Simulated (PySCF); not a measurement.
Input for PySCF:
```python
from pyscf import gto, scf

mol = gto.Mole()
mol.atom = '''
    C    -0.042523   -0.387335    0.739477
    N    -0.010113    0.851467   -0.001267
    C    -0.050375   -0.389627   -0.737777
    H     0.896705    1.308336   -0.006796
    H    -0.967036   -0.571862    1.268984
    H    -0.980460   -0.575781   -1.256853
    H     0.846193   -0.727637    1.259237
    H     0.832773   -0.731555   -1.265897
'''
mol.basis = 'def2-tzvp'
mol.charge = 0
mol.spin = 0
mol.verbose = 4
mol.build()

mf = scf.RHF(mol)
mf = mf.density_fit(auxbasis='def2-universal-jkfit')
mf.kernel()
```

Problem. What HOMO-LUMO gap does DF-HF/def2-TZVP (PySCF) give?

Solution. 14.52 eV

Problem. What dipole moment does DF-HF/def2-TZVP give?

Solution. 1.73 D

Problem. What number of basis functions does DF-HF/def2-TZVP give?

Solution. 123

Problem. What total energy does DF-HF/def2-TZVP give?

Solution. -133.0923 Eh

Problem. Predict the nuclear repulsion energy from DF-HF/def2-TZVP.

Solution. 76.8433 Eh

Problem. Estimate the HOMO energy that DF-HF/def2-TZVP returns for this input.

Solution. -10.56 eV
